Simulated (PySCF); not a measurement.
Gas-phase reaction: 3 C4H6 (cyclic) ⇌ 2 CH3 + 2 C5H6 (cyclopentadiene)

Method: PySCF energies plus ideal-gas RRHO corrections (1 bar). The comparison is the NASA 1993 polynomial table, which mixes measured and estimated data. † marks an energy on the PBE0/def2-TZVP geometry and frequencies; other levels use their own. MP2 freezes the core. 6-31G* has spherical d functions here. Open shells (unrestricted): CH3 (multiplicity 2); the rest are closed-shell singlets. B3LYP is the form with VWN-RPA correlation. MP2 isn't extrapolated to the basis-set limit; its ΔH°(298 K) is 81.3 kJ in def2-SVP and 78.1 kJ in def2-TZVPP. The harmonic model lacks anharmonicity and excited electronic states, which grow with temperature; levels with a mode under 35 cm⁻¹ are left out. The table's entry may be an old estimate for C4H6 (cyclic), C5H6 (cyclopentadiene) (not checked at source).

```
level               ΔH°(298 K), kJ  minus table  ΔG°(1600 K), kJ
------------------  --------------  -----------  ---------------
table                         92.3            -           -166.7
B3LYP/6-31G*                  80.0        -12.3           -184.7
BLYP/def2-TZVP†               40.4        -51.9           -219.8
M06-2X/def2-TZVP†             89.3         -3.0           -170.9
MP2/def2-TZVPP†               78.1        -14.2           -182.2
PBE/def2-SVP                 113.5         21.2           -149.3
PBE/def2-TZVP†                86.2         -6.1           -174.0
PBE0/def2-SVP†               101.8          9.5           -158.4
ωB97M-V/def2-TZVP†            89.3         -3.0           -171.0
ωB97X-V/def2-TZVP†            99.0          6.7           -161.3
```
